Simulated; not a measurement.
Polycrystal shear modulus (GPa) of 31 elemental solids other than molecular ones, computed with PBEsol (PAW) and with r²SCAN (plane waves, PAW). The set holds measured phases with no doubt noted on the run or the magnetic state but for the caveats below. 7 more of the class have both values but aren't in it, for one of these reasons: built or high-temperature cells, doubts on the run or the magnetic state, unlike cells, values of zero, layered or molecular crystals. Solids without a value at one level (not run, failed, or a magnetic order lost), or held back for tests, aren't counted.

Every twentieth of the way through the set, in order of the shift (worked out from unrounded values):

```json
[
 {"solid": "hcp Tl", "PBEsol": "5.99", "r²SCAN": "4.10", "shift (%)": "-31"},
 {"solid": "fcc Pd", "PBEsol": "51.2", "r²SCAN": "39.5", "shift (%)": "-23"},
 {"solid": "fcc Sr", "PBEsol": "6.57", "r²SCAN": "5.19", "shift (%)": "-21"},
 {"solid": "fcc Pt", "PBEsol": "65.7", "r²SCAN": "52.0", "shift (%)": "-21"},
 {"solid": "hcp Sc", "PBEsol": "34.1", "r²SCAN": "27.6", "shift (%)": "-19.2"},
 {"solid": "fcc Pb", "PBEsol": "12.4", "r²SCAN": "10.3", "shift (%)": "-16.9"},
 {"solid": "hcp Y", "PBEsol": "27.1", "r²SCAN": "24.7", "shift (%)": "-8.6"},
 {"solid": "fcc Rh", "PBEsol": "175", "r²SCAN": "164", "shift (%)": "-6.2"},
 {"solid": "fcc Cu", "PBEsol": "61.9", "r²SCAN": "59.2", "shift (%)": "-4.4"},
 {"solid": "bcc Ba", "PBEsol": "6.40", "r²SCAN": "6.15", "shift (%)": "-3.9"},
 {"solid": "bcc Cs", "PBEsol": "0.69", "r²SCAN": "0.67", "shift (%)": "-3.7"},
 {"solid": "hcp Ru", "PBEsol": "217", "r²SCAN": "210", "shift (%)": "-3.3"},
 {"solid": "bcc K", "PBEsol": "1.26", "r²SCAN": "1.23", "shift (%)": "-2.8"},
 {"solid": "hcp Os", "PBEsol": "284", "r²SCAN": "281", "shift (%)": "-0.7"},
 {"solid": "bcc Li", "PBEsol": "5.03", "r²SCAN": "5.01", "shift (%)": "-0.4"},
 {"solid": "hcp Cd", "PBEsol": "24.6", "r²SCAN": "24.7", "shift (%)": "0.0"},
 {"solid": "bcc Na", "PBEsol": "3.02", "r²SCAN": "3.06", "shift (%)": "+1.4"},
 {"solid": "hcp Ti", "PBEsol": "47.2", "r²SCAN": "51.9", "shift (%)": "+10.0"},
 {"solid": "fcc Ca", "PBEsol": "8.51", "r²SCAN": "9.46", "shift (%)": "+11.1"},
 {"solid": "hcp Mg", "PBEsol": "21.2", "r²SCAN": "23.9", "shift (%)": "+12.7"},
 {"solid": "fcc Al", "PBEsol": "27.0", "r²SCAN": "35.5", "shift (%)": "+31"}
]
```

The shift from PBEsol to r²SCAN has a median of -3.7 %, and eight in ten lie between -21 % and +11.1 %; r²SCAN is the larger in 9 of 31. Each level is at its own cell, so the shift holds the change of volume too.

The program's runs of these crystals have no spin polarisation. A magnetic state wasn't tried for fcc Pd, hcp Sc, fcc Pt, hcp Ti, hcp Y, fcc Rh with meta-GGA or hybrid levels, which favour moments.

Spin–orbit coupling is left out, also for the solids with elements from indium on (fcc Pt, hcp Os, bcc Ba, double-hcp La, hcp Tl, fcc Ir, hcp Re, bcc Cs, fcc Pb, fcc Au); its size isn't shown.

Each level is taken at its own relaxed cell. The program's density-functional and Hartree–Fock values are scalar-relativistic unless marked +SOC, with PAW data made under PBE.
